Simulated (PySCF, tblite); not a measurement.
# C₃H₆O₂: changes of charge, part 4 of 4

tblite 0.8.0 and PySCF 2.14.0. Atoms count from 0.

## (36) Single point (C₃H₆O₂+ (doublet), C1C[O+]CO1): TPSS-D3(BJ)/ma-def2-SVP

Geometry: PBE0-D3(BJ)/def2-SVP.

What the job is given:

```
{"job": {"kind": "sp", "xc": "TPSS", "basis": "ma-def2-SVP", "d3": "d3bj", "grid": 3}, "charge": 1, "multiplicity": 2}
C     -0.402977     1.035389     0.070839
C     -1.020222    -0.363625     0.237939
O      0.100595    -1.250090     0.086044
C      1.179041    -0.550610    -0.281988
O      0.945146     0.764398    -0.347103
H     -0.343484     1.625553     0.999772
H     -0.873251     1.653651    -0.708298
H     -1.757608    -0.635947    -0.534537
H     -1.461742    -0.553905     1.227600
H      2.063712    -0.775870     0.395489
H      1.603813    -0.938636    -1.262718
```

Log:

```text
final grid: 129368 points
cycle   1  E = -267.6137592194  dE =  2.140e-01  |g| = 6.332e-01  |ddm| = 1.241e+00
cycle   2  E = -266.8795078180  dE =  7.343e-01  |g| = 1.478e+00  |ddm| = 2.343e+00
cycle   3  E = -267.8182642333  dE = -9.388e-01  |g| = 3.161e-01  |ddm| = 1.710e+00
cycle   4  E = -267.7743570990  dE =  4.391e-02  |g| = 4.563e-01  |ddm| = 7.271e-01
cycle   5  E = -267.8675224813  dE = -9.317e-02  |g| = 8.015e-02  |ddm| = 5.407e-01
cycle   6  E = -267.8695117315  dE = -1.989e-03  |g| = 3.970e-02  |ddm| = 1.122e-01
cycle   7  E = -267.8702659361  dE = -7.542e-04  |g| = 1.070e-02  |ddm| = 5.194e-02
cycle   8  E = -267.8703187178  dE = -5.278e-05  |g| = 3.293e-03  |ddm| = 1.272e-02
cycle   9  E = -267.8703260043  dE = -7.286e-06  |g| = 8.932e-04  |ddm| = 5.922e-03
cycle  10  E = -267.8703266685  dE = -6.642e-07  |g| = 2.952e-04  |ddm| = 1.644e-03
cycle  11  E = -267.8703266885  dE = -2.006e-08  |g| = 2.718e-04  |ddm| = 6.204e-04
cycle  12  E = -267.8703267290  dE = -4.042e-08  |g| = 7.304e-05  |ddm| = 4.474e-04
cycle  13  E = -267.8703267317  dE = -2.686e-09  |g| = 9.431e-06  |ddm| = 1.028e-04
converged SCF energy = -267.8703267317
```

Wall time 35 s (1 thread of Intel Xeon Platinum 8259CL at 2.50GHz, shared host); peak memory 0.5 GiB.

## (37) Single point (C₃H₆O₂): TPSS-D3(BJ)/ma-def2-SVP in N,N-dimethylformamide

Geometry: PBE0-D3(BJ)/def2-SVP.

What the job is given:

```
{"job": {"kind": "sp", "xc": "TPSS", "basis": "ma-def2-SVP", "d3": "d3bj", "grid": 3, "solvent": "N,N-dimethylformamide"}, "charge": 0, "multiplicity": 1}
C     -0.353596     1.031226     0.166731
C     -0.957984    -0.376581     0.172058
O      0.157078    -1.190624     0.432025
C      1.194592    -0.575956    -0.258817
O      1.007058     0.807170    -0.134202
H     -0.436700     1.521110     1.152268
H     -0.820707     1.686659    -0.587626
H     -1.405606    -0.621798    -0.811697
H     -1.713390    -0.538047     0.953056
H      2.155124    -0.870794     0.191812
H      1.181451    -0.867986    -1.333794
```

Log:

```text
final grid: 129368 points
cycle   1  E = -268.2158750884  dE = -6.661e-04  |g| = 3.094e-02  |ddm| = 2.300e-01
cycle   2  E = -268.2154586889  dE =  4.164e-04  |g| = 5.712e-02  |ddm| = 8.649e-02
cycle   3  E = -268.2160900830  dE = -6.314e-04  |g| = 3.296e-03  |ddm| = 4.894e-02
cycle   4  E = -268.2160925081  dE = -2.425e-06  |g| = 1.390e-03  |ddm| = 5.313e-03
cycle   5  E = -268.2160929403  dE = -4.322e-07  |g| = 1.635e-04  |ddm| = 1.504e-03
cycle   6  E = -268.2160929456  dE = -5.301e-09  |g| = 5.820e-05  |ddm| = 2.771e-04
converged SCF energy = -268.2160929456
```

Wall time 11 s (1 thread of Intel Xeon Platinum 8259CL at 2.50GHz, shared host); peak memory 0.59 GiB.

## (38) Single point (C₃H₆O₂+ (doublet), C1C[O+]CO1): TPSS-D3(BJ)/ma-def2-SVP in N,N-dimethylformamide

Geometry: PBE0-D3(BJ)/def2-SVP.

What the job is given:

```
{"job": {"kind": "sp", "xc": "TPSS", "basis": "ma-def2-SVP", "d3": "d3bj", "grid": 3, "solvent": "N,N-dimethylformamide"}, "charge": 1, "multiplicity": 2}
C     -0.402977     1.035389     0.070839
C     -1.020222    -0.363625     0.237939
O      0.100595    -1.250090     0.086044
C      1.179041    -0.550610    -0.281988
O      0.945146     0.764398    -0.347103
H     -0.343484     1.625553     0.999772
H     -0.873251     1.653651    -0.708298
H     -1.757608    -0.635947    -0.534537
H     -1.461742    -0.553905     1.227600
H      2.063712    -0.775870     0.395489
H      1.603813    -0.938636    -1.262718
```

Log:

```text
final grid: 129368 points
cycle   1  E = -267.9691283853  dE = -4.751e-04  |g| = 1.971e-02  |ddm| = 1.322e-01
cycle   2  E = -267.9688221312  dE =  3.063e-04  |g| = 3.478e-02  |ddm| = 4.437e-02
cycle   3  E = -267.9692887270  dE = -4.666e-04  |g| = 4.079e-03  |ddm| = 2.605e-02
cycle   4  E = -267.9692800734  dE =  8.654e-06  |g| = 5.931e-03  |ddm| = 1.029e-02
cycle   5  E = -267.9692954531  dE = -1.538e-05  |g| = 1.005e-03  |ddm| = 7.729e-03
cycle   6  E = -267.9692959261  dE = -4.729e-07  |g| = 1.163e-04  |ddm| = 1.175e-03
cycle   7  E = -267.9692959322  dE = -6.086e-09  |g| = 4.527e-05  |ddm| = 1.420e-04
converged SCF energy = -267.9692959322
```

Wall time 19 s (1 thread of Intel Xeon Platinum 8259CL at 2.50GHz, shared host); peak memory 0.59 GiB.

## (39) Changes of charge: TPSS-D3(BJ)/ma-def2-SVP

This step combines the energies above: geometries from PBE0-D3(BJ)/def2-SVP, zero-point and thermal terms from PBE0-D3(BJ)/def2-SVP.

What the job is given:

```
{"job": {"kind": "rx", "dirs": [1], "geom": {"xc": "PBE0", "basis": "def2-SVP", "d3": "d3bj", "grid": 1}, "hess": 1, "level": {"xc": "TPSS", "basis": "ma-def2-SVP", "d3": "d3bj", "grid": 3, "solvents": ["N,N-dimethylformamide"]}}, "charge": 0, "multiplicity": 1}
C     -0.353596     1.031226     0.166731
C     -0.957984    -0.376581     0.172058
O      0.157078    -1.190624     0.432025
C      1.194592    -0.575956    -0.258817
O      1.007058     0.807170    -0.134202
H     -0.436700     1.521110     1.152268
H     -0.820707     1.686659    -0.587626
H     -1.405606    -0.621798    -0.811697
H     -1.713390    -0.538047     0.953056
H      2.155124    -0.870794     0.191812
H      1.181451    -0.867986    -1.333794
```

Output (the driver's rows laid out field by field):

```text
ionisation and electron attachment, TPSS-D3(BJ)/ma-def2-SVP // PBE0-D3(BJ)/def2-SVP

row 1
  change                  oxidation
  charge                  1
  multiplicity            2
  vertical_ev             9.5168
  vertical_s2             0.753
  formula                 C3H6O2
  smiles                  C1C[O+]CO1
  kept                    yes
  pieces                  1
  point_group             C2
  faults                  imaginary_mode
  adiabatic_electronic_ev 9.2055
  adiabatic_ev            9.0909
  free_energy_ev          9.0875
  s2                      0.754
  bonds_moved             3 4 1.401 1.337; 2 3 1.39 1.337; 3 9 1.101 1.137; 1 2 1.405 1.437
  spin_on                 4 O 0.315; 2 O 0.315; 10 H 0.152; 9 H 0.152
  charge_moved            4 O 0.229; 2 O 0.208; 10 H 0.168; 9 H 0.114
  vertical_back_ev        8.7824
  relaxation_parent_ev    0.4231
  relaxation_ion_ev       0.3113
  reorganisation_ev       0.7344
  solution                solvent N,N-dimethylformamide, absolute_potential_v 6.5977, solvation_parent_kj -19.61, solvation_ion_kj -259.84
```

Wall time 3.1 min (1 thread of Intel Xeon Platinum 8259CL at 2.50GHz, shared host); peak memory 0.59 GiB.

Energy taken up on oxidation, or given off on reduction (eV; adiabatic with zero-point energy):

```
                    change     product  vertical  adiabatic  free energy  reorganisation  ⟨S²⟩
oxidation (multiplicity 2)  C1C[O+]CO1      9.52       9.09         9.09            0.73  0.75
```

On oxidation to multiplicity 2 charge changes most on O4 (+0.23 e), O2 (+0.21 e), H10 (+0.17 e); the spin sits on O4 (0.32), O2 (0.32), H10 (0.15); the bond C3–O4 goes from 1.401 to 1.337 Å; the absolute potential is 6.60 V in N,N-dimethylformamide.

The driver flags rows whose values are rough: an imaginary mode (oxidation).

## (40) Summary of results

The summary covers parts 1 to 4.

```
                                     quantity                                 value
    strongest single infrared mode (GFN2-xTB)                  958 cm⁻¹, 115 km/mol
                 zero-point energy (GFN2-xTB)                         56.2 kcal/mol
                                  point group                                    C1
         rotational constants (main isotopes)                  7.96, 7.65, 4.36 GHz
ionisation energy (wB97X-D3(BJ)/ma-def2-TZVP)  vertical 10.08 eV, adiabatic 9.64 eV
 ionisation energy (TPSSh-D3(BJ)/ma-def2-SVP)   vertical 9.70 eV, adiabatic 9.25 eV
  ionisation energy (wB97X-D3(BJ)/def2-SV(P))  vertical 10.09 eV, adiabatic 9.60 eV
  ionisation energy (TPSS-D3(BJ)/ma-def2-SVP)   vertical 9.52 eV, adiabatic 9.09 eV
```

All 27 modes are real, so the xTB geometry is a minimum. The strongest single mode, at 958 cm⁻¹, is carried by C3, H9, O4, O2. GFN2-xTB is a fitted tight-binding method: band positions and strengths are rough. Its intensities can rank the bands wrongly. The optimisation took 13 steps and gained 0.018 eV; among the close pairs (by a distance rule), C0–C1 changed most, from 1.547 to 1.532 Å (PBE0/def2-SVP). At wB97X-D3(BJ)/ma-def2-TZVP, relaxation with the zero-point term after oxidation moves the energy taken up from 10.08 eV (vertical) to 9.64 eV (adiabatic, with zero-point energy). The driver flags rows whose values are rough: an imaginary mode (oxidation).
